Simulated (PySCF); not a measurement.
**SiH4S (Si(SH)H3) at QCISD(T)/STO-6G**

Aim: the energy change on altering one bond length of SiH4S (Si(SH)H3) at QCISD(T)/STO-6G, from 2 runs. The job is set up through a Python script.

The calculation is run with PySCF 2.14.0.

6 further runs of the same task are left out: 6 set aside as unsound or not needed.

## Step 1: Starting point

SiH4S: 6 atoms, total charge 0, spin state singlet. As SMILES, `[H][Si]([H])([H])S`. The coordinates come from a GFN2-xTB relaxation.

Bond lengths: Si1–S2 2.147 Å, S2–H3 1.325 Å, Si1–H4 1.452 Å, Si1–H5 1.457 Å, Si1–H6 1.458 Å. Angles: Si1–S2–H3 97.0°, S2–Si1–H4 103.2°, S2–Si1–H5 107.7°, S2–Si1–H6 107.7°, H4–Si1–H5 113.2°, H4–Si1–H6 113.1°, H5–Si1–H6 111.3°.

## Step 2: The energy at QCISD(T)/STO-6G

Contents of input.py:

```python
from pyscf import gto, cc

mol = gto.Mole()
mol.atom = '''
Si     0.201210    -0.014540    -0.544580
S      0.253720     0.019820     1.601470
H     -1.056810     0.059910     1.795240
H      1.606010    -0.020690    -0.909950
H     -0.503230     1.180600    -0.990160
H     -0.500900    -1.225100    -0.952020
'''
mol.max_memory = 1860
mol.basis = 'sto-6g'
mol.verbose = 4
mol.charge = 0
mol.build()

mf = mol.RHF()
mf.conv_tol = 1e-10
mf.kernel()
if not mf.converged:
    mf = mf.newton().run(mf.mo_coeff, mf.mo_occ)

mycc = cc.QCISD(mf, frozen=10)
mycc.kernel()
e_t = mycc.qcisd_t()
etot = mycc.e_tot + e_t
print('E = %.10f Eh' % etot)
```

The run is started by

```sh
$ OMP_NUM_THREADS=1 python input.py
```

What it wrote:

```text
PySCF version 2.14.0

[INPUT] num. atoms = 6
[INPUT] num. electrons = 34
[INPUT] charge = 0
[INPUT] spin (= nelec alpha-beta = 2S) = 0
[INPUT] symmetry False subgroup None
[INPUT] Mole.unit = angstrom
[INPUT] Symbol           X                Y                Z      unit          X                Y                Z       unit  Magmom
[INPUT]  1 Si     0.201210000000  -0.014540000000  -0.544580000000 AA    0.380231793524  -0.027476617851  -1.029107052916 Bohr   0.0
[INPUT]  2 S      0.253720000000   0.019820000000   1.601470000000 AA    0.479461312325   0.037454371789   3.026339696707 Bohr   0.0
[INPUT]  3 H     -1.056810000000   0.059910000000   1.795240000000 AA   -1.997081465702   0.113213492123   3.392511927864 Bohr   0.0
[INPUT]  4 H      1.606010000000  -0.020690000000  -0.909950000000 AA    3.034919053313  -0.039098433517  -1.719556287048 Bohr   0.0
[INPUT]  5 H     -0.503230000000   1.180600000000  -0.990160000000 AA   -0.950966877665   2.231010662662  -1.871131219499 Bohr   0.0
[INPUT]  6 H     -0.500900000000  -1.225100000000  -0.952020000000 AA   -0.946563815795  -2.315103475205  -1.799057065108 Bohr   0.0

nuclear repulsion = 89.5275041447322
number of shells = 14
number of NR pGTOs = 132
number of NR cGTOs = 22
basis = sto-6g
ecp = {}

******** <class 'pyscf.scf.hf.RHF'> ********
method = RHF
initial guess = minao
damping factor = 0
level_shift factor = 0
DIIS = <class 'pyscf.scf.diis.CDIIS'>
diis_start_cycle = 1
diis_space = 8
diis_damp = 0
SCF conv_tol = 1e-10
SCF conv_tol_grad = None
SCF max_cycles = 50
direct_scf = True
direct_scf_tol = 1e-13
Set gradient conv threshold to 1e-05
Initial guess from minao.
init E= -685.914941951974
  HOMO = -0.265361660475933  LUMO = 0.266157391668768  gap/eV = 14.46337
cycle= 1 E= -686.366859916141  delta_E= -0.452  |g|= 0.262  |ddm|= 2.56
  HOMO = -0.192336219923059  LUMO = 0.418936747623481  gap/eV = 16.63358
cycle= 2 E= -686.402223982424  delta_E= -0.0354  |g|= 0.042  |ddm|= 0.591
  HOMO = -0.253911625388601  LUMO = 0.412101928197925  gap/eV = 18.12315
cycle= 3 E= -686.402976890042  delta_E= -0.000753  |g|= 0.00874  |ddm|= 0.0813
  HOMO = -0.256143228854109  LUMO = 0.410097884800617  gap/eV = 18.12934
cycle= 4 E= -686.403032644809  delta_E= -5.58e-05  |g|= 0.00127  |ddm|= 0.0256
  HOMO = -0.255948032130262  LUMO = 0.410662290963105  gap/eV = 18.13939
cycle= 5 E= -686.403033902588  delta_E= -1.26e-06  |g|= 0.000214  |ddm|= 0.00405
  HOMO = -0.256020933793861  LUMO = 0.410656732536093  gap/eV = 18.14122
cycle= 6 E= -686.403033939831  delta_E= -3.72e-08  |g|= 2.33e-05  |ddm|= 0.000719
  HOMO = -0.256030324872114  LUMO = 0.410655291545767  gap/eV = 18.14144
cycle= 7 E= -686.403033940254  delta_E= -4.23e-10  |g|= 3.3e-06  |ddm|= 7.88e-05
  HOMO = -0.256029183570983  LUMO = 0.410655519726372  gap/eV = 18.14141
cycle= 8 E= -686.403033940263  delta_E= -9.21e-12  |g|= 3.25e-07  |ddm|= 1.27e-05
  HOMO = -0.256029088752673  LUMO = 0.41065558691089  gap/eV = 18.14141
Extra cycle  E= -686.403033940263  delta_E= 4.55e-13  |g|= 1.07e-07  |ddm|= 8.42e-07
converged SCF energy = -686.403033940263

******** <class 'pyscf.cc.qcisd.QCISD'> ********
QCISD nocc = 7, nmo = 12
frozen orbitals 10
max_cycle = 50
direct = 0
conv_tol = 1e-07
conv_tol_normt = 1e-05
diis_space = 6
diis_start_cycle = 0
diis_start_energy_diff = 1e+09
Init t2, MP2 energy = -686.465781631258  E_corr(MP2) -0.0627476909950602
Init E_corr(QCISD) = -0.0627476909950667
cycle = 1  E_corr(QCISD) = -0.0810390616088291  dE = -0.0182913706  norm(t1,t2) = 0.0465885
cycle = 2  E_corr(QCISD) = -0.0873203793639743  dE = -0.00628131776  norm(t1,t2) = 0.0171817
cycle = 3  E_corr(QCISD) = -0.0909098273780307  dE = -0.00358944801  norm(t1,t2) = 0.00669157
cycle = 4  E_corr(QCISD) = -0.090958750858498  dE = -4.89234805e-05  norm(t1,t2) = 0.000840167
cycle = 5  E_corr(QCISD) = -0.0909492727284721  dE = 9.47813003e-06  norm(t1,t2) = 0.000309691
cycle = 6  E_corr(QCISD) = -0.0909515481889674  dE = -2.2754605e-06  norm(t1,t2) = 4.68658e-05
cycle = 7  E_corr(QCISD) = -0.0909514854088329  dE = 6.27801345e-08  norm(t1,t2) = 9.76035e-06
QCISD converged
E(QCISD) = -686.4939854256714  E_corr = -0.0909514854088329
QCISD(T) correction = -0.000590816907200235
E = -686.4945762426 Eh
```

It took 1 s on 1 thread of Intel Xeon 6975P-C (Granite Rapids), shared host; peak memory 0.11 GiB.

## Step 3: The distorted shape

Contents of job.py:

```python
from pyscf import gto, cc

system = gto.M(
    atom='''
Si      -0.922640      -0.009620      -0.252281
S       -0.870130       0.024740       1.893769
H       -2.180660       0.064830       2.087539
H        1.606010      -0.020690      -0.909950
H       -1.627080       1.185520      -0.697861
H       -1.624750      -1.220180      -0.659721
''',
    max_memory=1860,
    verbose=3,
    spin=0,
    basis='sto-6g',
)

hf = system.RHF()
hf.conv_tol = 1e-10
hf.kernel()
if not hf.converged:
    hf = hf.newton().run(hf.mo_coeff, hf.mo_occ)

mycc = cc.QCISD(hf, frozen=10)
mycc.kernel()
e_t = mycc.qcisd_t()
energy = mycc.e_tot + e_t
print(f'total energy: {energy:.8f} hartree')
```

The run is started by

```sh
$ OMP_NUM_THREADS=1 python job.py
```

What it wrote:

```text
converged SCF energy = -686.162275566659
E(QCISD) = -686.3364199592065  E_corr = -0.1741443925470964
QCISD(T) correction = -0.00258500087519656
total energy: -686.33900496 hartree
```

It took 1.2 s on 1 thread of Intel Xeon 6975P-C (Granite Rapids), shared host; peak memory 0.12 GiB.

## Step 4: Outcome

Level: QCISD(T)/STO-6G, 10 core orbitals frozen.

| quantity | value |
| --- | --- |
| first shape: total energy | -686.49458 Eh |
| first shape: dipole moment (Hartree–Fock density) | 1.52 D |
| first shape: HOMO energy (Hartree–Fock orbitals) | -6.97 eV |
| first shape: LUMO energy (Hartree–Fock orbitals) | 11.17 eV |
| first shape: HOMO–LUMO gap (Hartree–Fock orbitals) | 18.14 eV |
| first shape: correlation energy (10 core orbitals frozen) | -91.5 mEh |
| first shape: (T) correction | -0.59 mEh |
| first shape: T1 diagnostic | 0.005 |
| distorted shape: total energy | -686.33900 Eh |
| distorted shape: dipole moment (Hartree–Fock density) | 1.99 D |
| distorted shape: HOMO energy (Hartree–Fock orbitals) | -6.32 eV |
| distorted shape: LUMO energy (Hartree–Fock orbitals) | 3.72 eV |
| distorted shape: HOMO–LUMO gap (Hartree–Fock orbitals) | 10.04 eV |
| distorted shape: correlation energy (10 core orbitals frozen) | -176.7 mEh |
| distorted shape: (T) correction | -2.59 mEh |
| distorted shape: T1 diagnostic | 0.018 |
| energy change with the Si1–H4 bond stretched from 1.452 to 2.613 Å | 4.233 eV |

What this shows: One bond (distorted shape) is far stretched, which a spin-restricted single reference describes badly; perturbation theory on it can break down and give far too much correlation. With the Si1–H4 bond stretched from 1.452 to 2.613 Å the energy rises by 4.23 eV (98 kcal/mol). The first shape isn't relaxed at this level, so the change isn't measured from a minimum. A restricted reference can't describe the breaking bond well at this length. The minimal basis adds a large error of its own. The triples (first shape) make up 0.6 % of the correlation energy. Mulliken charges (distorted shape) of the mean-field density run from -0.15 on H4 to +0.58 on Si1; they depend strongly on the basis. The triples (distorted shape) make up 1.5 % of the correlation energy.
